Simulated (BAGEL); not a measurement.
# ROHF/def2-SVP (density fitting with svp-jkfit) run of C2H3F (SMILES C[C]F)

Aim: the energy change on altering one bond length of C2H3F at ROHF/def2-SVP (density fitting with svp-jkfit), from 2 runs. 

The calculation is run with BAGEL 1.2.2.

3 further runs of the same task are left out: 3 set aside as unsound or not needed.

**1. The structure to begin with**

C2H3F has 6 atoms, charge 0, and is taken as a triplet. As SMILES, `C[C]F`. Geometry: relaxed at GFN2-xTB.

Bond lengths: C1–C2 1.456 Å, C2–F3 1.336 Å, C1–H4 1.088 Å, C1–H5 1.099 Å, C1–H6 1.099 Å. Angles: C1–C2–F3 124.9°, C2–C1–H4 109.2°, C2–C1–H5 111.5°, C2–C1–H6 111.4°, H4–C1–H5 108.2°, H4–C1–H6 108.3°, H5–C1–H6 108.3°.

**2. The energy at ROHF/def2-SVP (density fitting with svp-jkfit)**

File input.json:

```json
{ "bagel": [

{
  "title": "molecule",
  "basis": "svp",
  "df_basis": "svp-jkfit",
  "angstrom": false,
  "geometry": [
    { "atom": "C", "xyz": [ -0.62279704,  0.44427461, -0.39648344 ] },
    { "atom": "C", "xyz": [  0.52761153, -1.69096473,  0.90172061 ] },
    { "atom": "F", "xyz": [  2.91518601, -1.76836791,  1.71925393 ] },
    { "atom": "H", "xyz": [ -2.59032319,  0.00729434, -0.80228323 ] },
    { "atom": "H", "xyz": [  0.33546418,  0.84809019, -2.19412321 ] },
    { "atom": "H", "xyz": [ -0.56514149,  2.15967350,  0.77193422 ] }
  ]
},
{
  "title": "rohf",
  "nopen": 2
},
{
  "title": "print",
  "file": "orbitals.molden",
  "orbitals": true
}

]}
```

Launch:

```bash
$ BAGEL_NUM_THREADS=1 BAGEL input.json > input.out
```

Standard output:

```text
* using 1 threads per process

  ===============================================================
  ===============================================================

  *** Geometry ***

  { "atom" : "C", "xyz" : [     -0.622797,      0.444275,     -0.396483 ] },
  { "atom" : "C", "xyz" : [      0.527612,     -1.690965,      0.901721 ] },
  { "atom" : "F", "xyz" : [      2.915186,     -1.768368,      1.719254 ] },
  { "atom" : "H", "xyz" : [     -2.590323,      0.007294,     -0.802283 ] },
  { "atom" : "H", "xyz" : [      0.335464,      0.848090,     -2.194123 ] },
  { "atom" : "H", "xyz" : [     -0.565141,      2.159673,      0.771934 ] },

  Number of auxiliary basis functions:      281

  Since a DF basis is specified, we compute 2- and 3-index integrals:
    o Being stored without compression. Storage requirement is 0.007 GB

  Number of basis functions:       57
  Number of electrons      :       24

    * METHOD: MOLECULE                             0.06

  *** Open-shell HF ***

  === Nuclear Repulsion ===
    64.9162276367

      * DIIS with orbital gradients will be used.

  === ROHF iteration (svp) ===
      0       -176.53838643          0.03710879           0.02
      1       -176.63413309          0.02064041           0.02
      2       -176.65729412          0.01217577           0.02
      3       -176.66814604          0.00246815           0.02
      4       -176.66931669          0.00079444           0.02
      5       -176.66962839          0.00026333           0.02
      6       -176.66968812          0.00006073           0.02
      7       -176.66971193          0.00001871           0.02
      8       -176.66971598          0.00000466           0.02
      9       -176.66971710          0.00000162           0.02
     10       -176.66971726          0.00000055           0.02
     11       -176.66971727          0.00000016           0.02
     12       -176.66971727          0.00000005           0.02
     13       -176.66971727          0.00000002           0.02
     14       -176.66971727          0.00000001           0.02
    * SCF iteration converged.

    * S^2 (ROHF) is 2.0000

    * Permanent dipole moment:
           (    0.591628,    -0.345787,     0.342236) a.u.

    * METHOD: ROHF                                 0.40

    * METHOD: PRINT                                0.01

  ===============================================================
```

Run time: 0.62 s. Hardware: 1 thread of Arm Neoverse V2, shared host.

**3. The distorted shape at the same level**

File job.json:

```json
{ "bagel": [

{
  "title": "molecule",
  "basis": "svp",
  "df_basis": "svp-jkfit",
  "geometry": [
    { "atom": "C", "xyz": [ -1.10188985,  0.24238194,  0.50226464 ] },
    { "atom": "C", "xyz": [  0.04851872, -1.89285740,  1.80046869 ] },
    { "atom": "F", "xyz": [  2.43609319, -1.97026058,  2.61800201 ] },
    { "atom": "H", "xyz": [ -3.06941600, -0.19459833,  0.09646485 ] },
    { "atom": "H", "xyz": [  0.33546418,  0.84809019, -2.19412321 ] },
    { "atom": "H", "xyz": [ -1.04423431,  1.95778083,  1.67068230 ] }
  ]
},
{ "title": "rohf", "nopen": 2 },
{ "title": "print", "file": "orbitals.molden", "orbitals": true }

]}
```

Launch:

```bash
$ BAGEL_NUM_THREADS=1 BAGEL job.json > job.out
```

Standard output:

```text
* using 1 threads per process

  ===============================================================
  ===============================================================

  *** Geometry ***

  { "atom" : "C", "xyz" : [     -1.101890,      0.242382,      0.502265 ] },
  { "atom" : "C", "xyz" : [      0.048519,     -1.892857,      1.800469 ] },
  { "atom" : "F", "xyz" : [      2.436093,     -1.970261,      2.618002 ] },
  { "atom" : "H", "xyz" : [     -3.069416,     -0.194598,      0.096465 ] },
  { "atom" : "H", "xyz" : [      0.335464,      0.848090,     -2.194123 ] },
  { "atom" : "H", "xyz" : [     -1.044234,      1.957781,      1.670682 ] },

  Number of auxiliary basis functions:      281

  Since a DF basis is specified, we compute 2- and 3-index integrals:
    o Being stored without compression. Storage requirement is 0.007 GB

  Number of basis functions:       57
  Number of electrons      :       24

    * METHOD: MOLECULE                             0.06

  *** Open-shell HF ***

  === Nuclear Repulsion ===
    63.4019701463

      * DIIS with orbital gradients will be used.

  === ROHF iteration (svp) ===
      0       -176.44805877          0.03602688           0.02
      1       -176.53724603          0.02194869           0.02
      2       -176.56476747          0.01330359           0.02
      3       -176.58003778          0.00357172           0.02
      4       -176.58510239          0.00179712           0.02
      5       -176.58706917          0.00082479           0.02
      6       -176.58762304          0.00020777           0.02
      7       -176.58780722          0.00008373           0.02
      8       -176.58784908          0.00003344           0.02
      9       -176.58784583          0.00001329           0.02
     10       -176.58784765          0.00000701           0.02
     11       -176.58784819          0.00000255           0.02
     12       -176.58784864          0.00000088           0.02
     13       -176.58784890          0.00000041           0.02
     14       -176.58784888          0.00000017           0.02
     15       -176.58784884          0.00000008           0.02
     16       -176.58784882          0.00000003           0.02
     17       -176.58784881          0.00000002           0.02
     18       -176.58784881          0.00000001           0.02
    * SCF iteration converged.

    * S^2 (ROHF) is 2.0000

    * Permanent dipole moment:
           (    0.672039,    -0.243974,     0.071916) a.u.

    * METHOD: ROHF                                 0.50

    * METHOD: PRINT                                0.01

  ===============================================================
```

Wall time 0.72 s (1 thread of Arm Neoverse V2, shared host).

**4. Results**

Level: ROHF/def2-SVP (density fitting with svp-jkfit).

| quantity | value |
| --- | --- |
| first shape: total energy | -176.66972 Eh |
| first shape: dipole moment | 1.95 D |
| first shape: ⟨S²⟩ | 2.000 |
| distorted shape: total energy | -176.58785 Eh |
| distorted shape: dipole moment | 1.83 D |
| distorted shape: ⟨S²⟩ | 2.000 |
| energy change with the C1–H5 bond stretched from 1.099 to 1.648 Å | 2.228 eV |

With the C1–H5 bond stretched from 1.099 to 1.648 Å the energy rises by 2.23 eV (215 kJ/mol). The first shape isn't relaxed at this level, so the change isn't measured from a minimum.
